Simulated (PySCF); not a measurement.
Isomers of C4H7NO, one GFN2-xTB conformer each. Single-point energies are computed at PBE0/pcSseg-1 (PySCF, gas phase, no added dispersion term), electronic only.

Task: Rank them by PBE0/pcSseg-1 energy, lowest first (kJ/mol).
A. `[NH2:1][C:2](=[O:3])[CH:4]1[CH2:5][CH2:6]1` with H–N1–C2–O3 0° and 179°, N1–C2–C4–C5 145°
B. `[CH2:1]=[CH:2][C:3](=[O:4])[NH:5][CH3:6]` with C1–C2–C3–O4 0°, C2–C3–N5–C6 180°
C. `[CH3:1]/[N:2]=[CH:3]\[CH2:4][CH:5]=[O:6]` with N2–C3–C4–C5 87°, C3–C4–C5–O6 -104°
D. 2-methyl-2-oxazoline (`O1C(=NCC1)C`)
E. `[H]/[N:4]=[C:3](\[CH:2]=[CH2:1])[O:5][CH3:6]` with C1–C2–C3–N4 180°, C2–C3–O5–C6 180°

Result: A (0.0), B (16.7), D (19.6), E (100.1), C (120.5).

As drawn, the lowest has a three-membered ring, an N–H bond and a C(=O)–N unit, which the highest lacks; the highest has a C=N bond, which the lowest lacks. Neighbours about 10 kJ/mol apart or less (C=CC(=O)NC and CC1=NCCO1) can change places with a better method, another conformer or zero-point energy. GFN2-xTB itself gives, in the same order: 66.9, 92.0, 0.0, 151.6, 154.1. GFN2-xTB puts CC1=NCCO1 lowest instead; measured from each level's own lowest isomer, the values differ by up to 75.3 kJ/mol (C=CC(=O)NC: 92.0 against 16.7).

Task: Which frontier levels, dipoles and rotational constants go with these structures?

Result: 
| SMILES | HOMO (eV, PBE0/pcSseg-1) | LUMO (eV) | dipole (D) | A, B, C (MHz) |
| --- | --- | --- | --- | --- |
| NC(=O)C1CC1 | -7.35 | 0.88 | 3.71 | 7510, 2728, 2369 |
| C=CC(=O)NC | -7.34 | -0.91 | 3.60 | 10105, 2246, 1859 |
| CC1=NCCO1 | -7.03 | 0.85 | 1.30 | 7866, 3460, 2516 |
| [H]/N=C(\C=C)OC | -7.53 | -0.97 | 1.16 | 6814, 2830, 2025 |
| C/N=C\CC=O | -7.10 | -1.15 | 2.08 | 6210, 2492, 1989 |

Timing: 5 timed runs behind this (PBE0/pcSseg-1 NMR shielding; inputs of 13 atoms) took 9.7 to 28 s of wall time each (median 24 s), on one thread of Arm Neoverse N1 (where recorded). Some hosts were shared with other jobs.
